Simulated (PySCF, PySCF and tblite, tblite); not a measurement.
# 1,3-bis(methylene)cyclobutane (C6H8): a scan of ring puckering, part 3 of 4

PySCF and tblite. Atoms count from 0. Earlier steps stand in the parts before.

### 16 Couplings, coordinate held at -35.5: B3LYP/6-31G*+pcJ-1

Job settings and geometry (Å):

```
{"job": {"kind": "j", "xc": "B3LYP", "basis": {"default": "6-31G*", "H": "pcJ-1"}, "nuclei": ["H"], "every": 2, "pop": false}, "charge": 0, "multiplicity": 1}
C     -2.012224    -0.430965    -0.595420
C     -0.975008     0.043326     0.056757
C     -0.039738     1.210749    -0.120123
C      0.957850     0.108079     0.141133
C      2.072730    -0.276840    -0.441460
C     -0.004258    -0.528756     1.104229
H     -2.447429    -1.384529    -0.349533
H     -2.465848     0.116075    -1.404820
H     -0.018097     1.719170    -1.083923
H     -0.100874     1.934173     0.688621
H      2.533429     0.307674    -1.220090
H      2.565852    -1.194432    -0.167745
H      0.030062    -1.607765     1.245160
H     -0.068400    -0.017611     2.060252
```

Output:

```text
coarse grid: 11480 points
cycle   1  E = -233.3563070622  dE =  8.674e-01  |g| = 4.451e-01  |ddm| = 3.299e+00
cycle   2  E = -233.3537832910  dE =  2.524e-03  |g| = 4.601e-01  |ddm| = 8.854e-01
cycle   3  E = -233.4119910208  dE = -5.821e-02  |g| = 6.571e-02  |ddm| = 4.695e-01
cycle   4  E = -233.4127006627  dE = -7.096e-04  |g| = 4.311e-02  |ddm| = 9.843e-02
cycle   5  E = -233.4131712808  dE = -4.706e-04  |g| = 5.353e-03  |ddm| = 4.457e-02
cycle   6  E = -233.4131776808  dE = -6.400e-06  |g| = 1.843e-03  |ddm| = 7.951e-03
final grid: 110224 points
cycle   7  E = -233.3673804253  dE = -4.106e-05  |g| = 6.699e-03  |ddm| = 3.716e-02
cycle   8  E = -233.3673733303  dE =  7.095e-06  |g| = 8.513e-03  |ddm| = 1.636e-02
cycle   9  E = -233.3673920255  dE = -1.870e-05  |g| = 2.038e-03  |ddm| = 1.020e-02
cycle  10  E = -233.3673930648  dE = -1.039e-06  |g| = 1.803e-04  |ddm| = 1.849e-03
cycle  11  E = -233.3673930715  dE = -6.704e-09  |g| = 9.494e-05  |ddm| = 2.329e-04
cycle  12  E = -233.3673930738  dE = -2.266e-09  |g| = 1.645e-05  |ddm| = 9.206e-05
cycle  13  E = -233.3673930738  dE = -5.844e-11  |g| = 3.831e-06  |ddm| = 1.711e-05
converged SCF energy = -233.3673930738

Indirect spin-spin couplings (Hz)
  i      j    bonds     total        FC       PSO       DSO        SD
  6 H    7 H    2     -2.092    -1.448     2.911    -3.554         -
  6 H    8 H    4     -1.927    -1.289     1.039    -1.677         -
  6 H    9 H    4     -3.225    -2.624     1.130    -1.731         -
  6 H   11 H    6      0.178     0.398     0.365    -0.586         -
  6 H   12 H    4     -0.758    -0.876    -0.406     0.524         -
  6 H   13 H    4     -2.654    -2.279     0.682    -1.058         -
  7 H    8 H    4     -0.773    -0.885    -0.403     0.514         -
  7 H    9 H    4     -2.927    -2.541     0.700    -1.086         -
  7 H   10 H    6      0.180     0.398     0.359    -0.577         -
  7 H   12 H    4     -1.950    -1.326     1.027    -1.651         -
  7 H   13 H    4     -3.010    -2.416     1.122    -1.716         -
  8 H    9 H    2    -12.363   -11.976     2.063    -2.450         -
  8 H   10 H    4     -0.761    -0.889    -0.431     0.560         -
  8 H   11 H    4     -1.897    -1.264     1.040    -1.674         -
  8 H   12 H    4      8.392     9.071     1.553    -2.232         -
  8 H   13 H    4     -1.388    -0.725     1.479    -2.141         -
  9 H   10 H    4     -2.878    -2.493     0.705    -1.089         -
  9 H   11 H    4     -3.172    -2.570     1.139    -1.741         -
  9 H   12 H    4     -1.256    -0.591     1.478    -2.143         -
  9 H   13 H    4     -3.067    -3.521    -0.861     1.314         -
 10 H   11 H    2     -1.865    -1.229     2.904    -3.541         -
 10 H   12 H    4     -1.897    -1.259     1.042    -1.681         -
 10 H   13 H    4     -3.161    -2.556     1.140    -1.745         -
 11 H   12 H    4     -0.762    -0.877    -0.407     0.523         -
 11 H   13 H    4     -2.919    -2.526     0.711    -1.103         -
 12 H   13 H    2    -11.711   -11.299     2.091    -2.503         -
```

Wall time 14 s (1 thread of Arm Neoverse V1, shared host); peak memory 0.8 GiB.

In short: HOMO -6.37 eV, LUMO -0.20 eV; dipole 0.35 D.

### 17 Couplings, coordinate held at -7.6: B3LYP/6-31G*+pcJ-1

Job settings and geometry (Å):

```
{"job": {"kind": "j", "xc": "B3LYP", "basis": {"default": "6-31G*", "H": "pcJ-1"}, "nuclei": ["H"], "every": 2, "pop": false}, "charge": 0, "multiplicity": 1}
C     -2.336068    -0.167840    -0.198011
C     -1.041474    -0.022988    -0.016570
C     -0.015695     0.962359    -0.523487
C      1.043295     0.055134     0.055572
C      2.354668     0.010434    -0.034768
C      0.008149    -0.815939     0.726163
H     -2.883500    -0.981369     0.248623
H     -2.903772     0.518582    -0.804255
H      0.016197     1.113309    -1.602903
H     -0.069901     1.940534    -0.043296
H      2.908483     0.740078    -0.602184
H      2.929963    -0.759888     0.451534
H      0.056086    -1.881768     0.500737
H     -0.032663    -0.694517     1.809768
```

Output:

```text
coarse grid: 11480 points
cycle   1  E = -233.3709048737  dE =  8.168e-01  |g| = 4.514e-01  |ddm| = 3.376e+00
cycle   2  E = -233.3707080542  dE =  1.968e-04  |g| = 4.560e-01  |ddm| = 9.311e-01
cycle   3  E = -233.4291280669  dE = -5.842e-02  |g| = 5.162e-02  |ddm| = 4.857e-01
cycle   4  E = -233.4293282275  dE = -2.002e-04  |g| = 4.537e-02  |ddm| = 8.677e-02
cycle   5  E = -233.4298623789  dE = -5.342e-04  |g| = 4.453e-03  |ddm| = 4.493e-02
cycle   6  E = -233.4298668017  dE = -4.423e-06  |g| = 1.469e-03  |ddm| = 6.242e-03
final grid: 110224 points
cycle   7  E = -233.3835212268  dE = -3.249e-05  |g| = 6.192e-03  |ddm| = 2.682e-02
cycle   8  E = -233.3835168522  dE =  4.375e-06  |g| = 7.409e-03  |ddm| = 1.520e-02
cycle   9  E = -233.3835312969  dE = -1.444e-05  |g| = 1.859e-03  |ddm| = 9.198e-03
cycle  10  E = -233.3835321774  dE = -8.805e-07  |g| = 1.322e-04  |ddm| = 1.654e-03
cycle  11  E = -233.3835321813  dE = -3.858e-09  |g| = 6.507e-05  |ddm| = 1.680e-04
cycle  12  E = -233.3835321823  dE = -1.074e-09  |g| = 9.718e-06  |ddm| = 5.981e-05
cycle  13  E = -233.3835321823  dE = -1.990e-11  |g| = 1.677e-06  |ddm| = 1.009e-05
converged SCF energy = -233.3835321823

Indirect spin-spin couplings (Hz)
  i      j    bonds     total        FC       PSO       DSO        SD
  6 H    7 H    2     -2.115    -1.466     2.898    -3.546         -
  6 H    8 H    4     -3.687    -3.074     1.023    -1.636         -
  6 H    9 H    4     -4.436    -3.837     1.041    -1.641         -
  6 H   12 H    4     -2.586    -2.581    -0.128     0.124         -
  6 H   13 H    4     -3.476    -3.344     0.168    -0.300         -
  7 H    8 H    4     -2.594    -2.589    -0.127     0.122         -
  7 H    9 H    4     -3.485    -3.354     0.166    -0.296         -
  7 H   12 H    4     -3.679    -3.066     1.023    -1.636         -
  7 H   13 H    4     -4.425    -3.827     1.041    -1.640         -
  8 H    9 H    2    -24.196   -23.945     2.027    -2.278         -
  8 H   10 H    4     -2.596    -2.592    -0.129     0.125         -
  8 H   11 H    4     -3.689    -3.076     1.024    -1.637         -
  8 H   12 H    4      0.718     1.209     0.996    -1.486         -
  8 H   13 H    4     -9.206    -8.447     1.584    -2.343         -
  9 H   10 H    4     -3.484    -3.354     0.165    -0.295         -
  9 H   11 H    4     -4.434    -3.835     1.041    -1.641         -
  9 H   12 H    4     -9.201    -8.441     1.584    -2.343         -
  9 H   13 H    4     -4.982    -4.750     0.434    -0.666         -
 10 H   11 H    2     -2.054    -1.403     2.900    -3.550         -
 10 H   12 H    4     -3.684    -3.071     1.024    -1.637         -
 10 H   13 H    4     -4.433    -3.835     1.041    -1.639         -
 11 H   12 H    4     -2.592    -2.586    -0.127     0.121         -
 11 H   13 H    4     -3.482    -3.351     0.165    -0.296         -
 12 H   13 H    2    -23.996   -23.738     2.033    -2.291         -
```

Wall time 15 s (1 thread of Arm Neoverse V1, shared host); peak memory 0.8 GiB.

This run: HOMO -6.47 eV, LUMO -0.14 eV; dipole 0.12 D.

### 18 Couplings, coordinate held at 22.1: B3LYP/6-31G*+pcJ-1

Job settings and geometry (Å):

```
{"job": {"kind": "j", "xc": "B3LYP", "basis": {"default": "6-31G*", "H": "pcJ-1"}, "nuclei": ["H"], "every": 2, "pop": false}, "charge": 0, "multiplicity": 1}
C     -2.260638     0.145359     0.241112
C     -1.014694    -0.083431    -0.107371
C      0.009478     0.661387    -0.929823
C      1.023990    -0.009273    -0.034182
C      2.220830     0.315505     0.401153
C      0.035131    -1.096145     0.310704
H     -2.785925    -0.502601     0.922991
H     -2.804925     0.995433    -0.135571
H      0.058544     0.302199    -1.958011
H     -0.032297     1.750684    -0.932059
H      2.723737     1.205252     0.060823
H      2.745766    -0.291509     1.119781
H      0.090019    -1.943147    -0.372896
H      0.013077    -1.461237     1.337135
```

Output:

```text
coarse grid: 11480 points
cycle   1  E = -233.3687435999  dE =  8.305e-01  |g| = 4.488e-01  |ddm| = 3.304e+00
cycle   2  E = -233.3674838157  dE =  1.260e-03  |g| = 4.582e-01  |ddm| = 9.108e-01
cycle   3  E = -233.4259915575  dE = -5.851e-02  |g| = 5.810e-02  |ddm| = 4.795e-01
cycle   4  E = -233.4263947554  dE = -4.032e-04  |g| = 4.511e-02  |ddm| = 9.188e-02
cycle   5  E = -233.4269178274  dE = -5.231e-04  |g| = 4.860e-03  |ddm| = 4.584e-02
cycle   6  E = -233.4269231592  dE = -5.332e-06  |g| = 1.577e-03  |ddm| = 7.340e-03
final grid: 110224 points
cycle   7  E = -233.3800641570  dE = -3.409e-05  |g| = 6.419e-03  |ddm| = 2.915e-02
cycle   8  E = -233.3800581064  dE =  6.051e-06  |g| = 8.025e-03  |ddm| = 1.560e-02
cycle   9  E = -233.3800748366  dE = -1.673e-05  |g| = 2.009e-03  |ddm| = 9.728e-03
cycle  10  E = -233.3800758630  dE = -1.026e-06  |g| = 1.447e-04  |ddm| = 1.776e-03
cycle  11  E = -233.3800758670  dE = -4.046e-09  |g| = 8.251e-05  |ddm| = 1.998e-04
cycle  12  E = -233.3800758687  dE = -1.698e-09  |g| = 1.279e-05  |ddm| = 7.908e-05
cycle  13  E = -233.3800758687  dE = -3.217e-11  |g| = 5.382e-06  |ddm| = 1.600e-05
converged SCF energy = -233.3800758687

Indirect spin-spin couplings (Hz)
  i      j    bonds     total        FC       PSO       DSO        SD
  6 H    7 H    2     -1.918    -1.263     2.902    -3.556         -
  6 H    8 H    4     -4.212    -3.619     1.081    -1.673         -
  6 H    9 H    4     -2.652    -2.026     1.025    -1.651         -
  6 H   10 H    6     -0.155     0.196     0.663    -1.014         -
  6 H   12 H    4     -3.444    -3.178     0.464    -0.731         -
  6 H   13 H    4     -1.485    -1.561    -0.317     0.392         -
  7 H    8 H    4     -3.524    -3.256     0.466    -0.734         -
  7 H    9 H    4     -1.507    -1.583    -0.320     0.395         -
  7 H   11 H    6     -0.161     0.190     0.664    -1.015         -
  7 H   12 H    4     -4.134    -3.543     1.079    -1.670         -
  7 H   13 H    4     -2.637    -2.014     1.023    -1.646         -
  8 H    9 H    2    -18.663   -18.346     2.034    -2.351         -
  8 H   10 H    4     -3.519    -3.251     0.467    -0.734         -
  8 H   11 H    4     -4.196    -3.603     1.083    -1.676         -
  8 H   12 H    4     -5.833    -5.955    -0.238     0.360         -
  8 H   13 H    4     -5.079    -4.363     1.535    -2.251         -
  9 H   10 H    4     -1.503    -1.581    -0.321     0.398         -
  9 H   11 H    4     -2.647    -2.022     1.026    -1.651         -
  9 H   12 H    4     -5.096    -4.381     1.535    -2.251         -
  9 H   13 H    4      5.939     6.561     1.357    -1.979         -
 10 H   11 H    2     -1.911    -1.259     2.901    -3.553         -
 10 H   12 H    4     -4.190    -3.596     1.083    -1.676         -
 10 H   13 H    4     -2.643    -2.017     1.027    -1.653         -
 11 H   12 H    4     -3.523    -3.253     0.470    -0.740         -
 11 H   13 H    4     -1.501    -1.576    -0.318     0.394         -
 12 H   13 H    2    -18.362   -18.037     2.045    -2.370         -
```

It took 14 s on 1 thread of Arm Neoverse V1, shared host; peak memory 0.79 GiB.

This run: HOMO -6.72 eV, LUMO -0.12 eV; dipole 0.28 D.

### 19 Couplings, coordinate held at -22.1: B3LYP/6-31G*+pcJ-1

Job settings and geometry (Å):

```
{"job": {"kind": "j", "xc": "B3LYP", "basis": {"default": "6-31G*", "H": "pcJ-1"}, "nuclei": ["H"], "every": 2, "pop": false}, "charge": 0, "multiplicity": 1}
C     -2.218843    -0.314801    -0.413610
C     -1.022474     0.009157     0.022291
C     -0.028015     1.093685    -0.316689
C      1.016044     0.084177     0.097669
C      2.262373    -0.144106    -0.251513
C     -0.002906    -0.666370     0.920364
H     -2.721895    -1.205404    -0.075473
H     -2.743119     0.294505    -1.130862
H     -0.003817     1.462837    -1.341950
H     -0.085927     1.940509     0.367670
H      2.787433     0.505291    -0.932160
H      2.807183    -0.994165     0.124212
H      0.037336    -1.755357     0.918792
H     -0.055266    -0.308727     1.948483
```

Output:

```text
coarse grid: 11480 points
cycle   1  E = -233.3687911503  dE =  8.306e-01  |g| = 4.488e-01  |ddm| = 3.304e+00
cycle   2  E = -233.3675277259  dE =  1.263e-03  |g| = 4.582e-01  |ddm| = 9.109e-01
cycle   3  E = -233.4260414610  dE = -5.851e-02  |g| = 5.809e-02  |ddm| = 4.796e-01
cycle   4  E = -233.4264443881  dE = -4.029e-04  |g| = 4.511e-02  |ddm| = 9.188e-02
cycle   5  E = -233.4269675449  dE = -5.232e-04  |g| = 4.863e-03  |ddm| = 4.585e-02
cycle   6  E = -233.4269728820  dE = -5.337e-06  |g| = 1.577e-03  |ddm| = 7.344e-03
final grid: 110224 points
cycle   7  E = -233.3800690826  dE = -3.397e-05  |g| = 6.413e-03  |ddm| = 2.923e-02
cycle   8  E = -233.3800630961  dE =  5.987e-06  |g| = 8.004e-03  |ddm| = 1.558e-02
cycle   9  E = -233.3800797486  dE = -1.665e-05  |g| = 2.006e-03  |ddm| = 9.715e-03
cycle  10  E = -233.3800807721  dE = -1.023e-06  |g| = 1.428e-04  |ddm| = 1.774e-03
cycle  11  E = -233.3800807762  dE = -4.057e-09  |g| = 7.880e-05  |ddm| = 1.961e-04
cycle  12  E = -233.3800807778  dE = -1.556e-09  |g| = 1.022e-05  |ddm| = 7.568e-05
cycle  13  E = -233.3800807778  dE = -2.183e-11  |g| = 1.997e-06  |ddm| = 1.282e-05
converged SCF energy = -233.3800807778

Indirect spin-spin couplings (Hz)
  i      j    bonds     total        FC       PSO       DSO        SD
  6 H    7 H    2     -1.932    -1.278     2.902    -3.556         -
  6 H    8 H    4     -2.654    -2.027     1.026    -1.652         -
  6 H    9 H    4     -4.201    -3.609     1.080    -1.673         -
  6 H   10 H    6     -0.155     0.196     0.663    -1.014         -
  6 H   12 H    4     -1.480    -1.557    -0.320     0.398         -
  6 H   13 H    4     -3.449    -3.183     0.463    -0.729         -
  7 H    8 H    4     -1.508    -1.581    -0.315     0.389         -
  7 H    9 H    4     -3.523    -3.255     0.467    -0.735         -
  7 H   11 H    6     -0.161     0.190     0.664    -1.015         -
  7 H   12 H    4     -2.634    -2.011     1.023    -1.646         -
  7 H   13 H    4     -4.134    -3.543     1.079    -1.670         -
  8 H    9 H    2    -18.706   -18.390     2.033    -2.349         -
  8 H   10 H    4     -1.508    -1.586    -0.322     0.399         -
  8 H   11 H    4     -2.651    -2.025     1.027    -1.652         -
  8 H   12 H    4      5.937     6.559     1.357    -1.979         -
  8 H   13 H    4     -5.105    -4.389     1.536    -2.251         -
  9 H   10 H    4     -3.519    -3.251     0.468    -0.736         -
  9 H   11 H    4     -4.196    -3.603     1.082    -1.675         -
  9 H   12 H    4     -5.077    -4.361     1.535    -2.250         -
  9 H   13 H    4     -5.839    -5.961    -0.237     0.359         -
 10 H   11 H    2     -1.854    -1.200     2.902    -3.556         -
 10 H   12 H    4     -2.643    -2.017     1.026    -1.652         -
 10 H   13 H    4     -4.199    -3.605     1.083    -1.677         -
 11 H   12 H    4     -1.500    -1.576    -0.318     0.394         -
 11 H   13 H    4     -3.524    -3.255     0.468    -0.737         -
 12 H   13 H    2    -18.377   -18.053     2.043    -2.368         -
```

It took 14 s on 1 thread of Arm Neoverse V1, shared host; peak memory 0.84 GiB.

Key values: HOMO -6.72 eV, LUMO -0.12 eV; dipole 0.28 D.

### 20 Couplings, coordinate held at 7.6: B3LYP/6-31G*+pcJ-1

Job settings and geometry (Å):

```
{"job": {"kind": "j", "xc": "B3LYP", "basis": {"default": "6-31G*", "H": "pcJ-1"}, "nuclei": ["H"], "every": 2, "pop": false}, "charge": 0, "multiplicity": 1}
C     -2.349626    -0.006543     0.027188
C     -1.038286    -0.052864    -0.062012
C     -0.002090     0.816938    -0.732643
C      1.045710     0.024116     0.011533
C      2.340267     0.168967     0.193066
C      0.019872    -0.960730     0.519219
H     -2.904881    -0.734299     0.595369
H     -2.923301     0.763848    -0.460721
H      0.040109     0.696908    -1.816458
H     -0.050032     1.883130    -0.508202
H      2.887274     0.981556    -0.255831
H      2.906974    -0.516310     0.801437
H      0.072429    -1.938810     0.038149
H     -0.011193    -1.110162     1.599095
```

Output:

```text
coarse grid: 11480 points
cycle   1  E = -233.3708764224  dE =  8.168e-01  |g| = 4.515e-01  |ddm| = 3.376e+00
cycle   2  E = -233.3706657146  dE =  2.107e-04  |g| = 4.562e-01  |ddm| = 9.315e-01
cycle   3  E = -233.4291278290  dE = -5.846e-02  |g| = 5.169e-02  |ddm| = 4.860e-01
cycle   4  E = -233.4293296696  dE = -2.018e-04  |g| = 4.538e-02  |ddm| = 8.687e-02
cycle   5  E = -233.4298640234  dE = -5.344e-04  |g| = 4.464e-03  |ddm| = 4.494e-02
cycle   6  E = -233.4298684670  dE = -4.444e-06  |g| = 1.476e-03  |ddm| = 6.251e-03
final grid: 110224 points
cycle   7  E = -233.3835181720  dE = -3.246e-05  |g| = 6.191e-03  |ddm| = 2.684e-02
cycle   8  E = -233.3835137788  dE =  4.393e-06  |g| = 7.413e-03  |ddm| = 1.520e-02
cycle   9  E = -233.3835282367  dE = -1.446e-05  |g| = 1.861e-03  |ddm| = 9.200e-03
cycle  10  E = -233.3835291185  dE = -8.818e-07  |g| = 1.326e-04  |ddm| = 1.655e-03
cycle  11  E = -233.3835291224  dE = -3.866e-09  |g| = 6.589e-05  |ddm| = 1.691e-04
cycle  12  E = -233.3835291235  dE = -1.098e-09  |g| = 1.010e-05  |ddm| = 6.059e-05
cycle  13  E = -233.3835291235  dE = -2.382e-11  |g| = 2.846e-06  |ddm| = 1.077e-05
converged SCF energy = -233.3835291235

Indirect spin-spin couplings (Hz)
  i      j    bonds     total        FC       PSO       DSO        SD
  6 H    7 H    2     -2.057    -1.405     2.901    -3.552         -
  6 H    8 H    4     -4.433    -3.834     1.041    -1.641         -
  6 H    9 H    4     -3.692    -3.079     1.023    -1.636         -
  6 H   12 H    4     -3.479    -3.349     0.165    -0.296         -
  6 H   13 H    4     -2.588    -2.583    -0.126     0.121         -
  7 H    8 H    4     -3.480    -3.350     0.164    -0.295         -
  7 H    9 H    4     -2.600    -2.595    -0.128     0.124         -
  7 H   12 H    4     -4.431    -3.832     1.041    -1.639         -
  7 H   13 H    4     -3.680    -3.067     1.024    -1.637         -
  8 H    9 H    2    -24.156   -23.904     2.027    -2.279         -
  8 H   10 H    4     -3.481    -3.351     0.165    -0.295         -
  8 H   11 H    4     -4.432    -3.833     1.042    -1.641         -
  8 H   12 H    4     -4.997    -4.765     0.435    -0.667         -
  8 H   13 H    4     -9.196    -8.437     1.583    -2.342         -
  9 H   10 H    4     -2.597    -2.593    -0.129     0.125         -
  9 H   11 H    4     -3.689    -3.076     1.023    -1.636         -
  9 H   12 H    4     -9.218    -8.458     1.583    -2.342         -
  9 H   13 H    4      0.696     1.187     0.995    -1.485         -
 10 H   11 H    2     -2.019    -1.366     2.900    -3.553         -
 10 H   12 H    4     -4.435    -3.836     1.041    -1.640         -
 10 H   13 H    4     -3.682    -3.069     1.023    -1.637         -
 11 H   12 H    4     -3.487    -3.355     0.168    -0.300         -
 11 H   13 H    4     -2.588    -2.585    -0.130     0.126         -
 12 H   13 H    2    -24.034   -23.778     2.031    -2.287         -
```

Run time: 18 s. Hardware: 1 thread of Arm Neoverse V1, shared host; peak memory 0.8 GiB.

Key values: HOMO -6.47 eV, LUMO -0.14 eV; dipole 0.12 D.

[end of part 3 of 4]
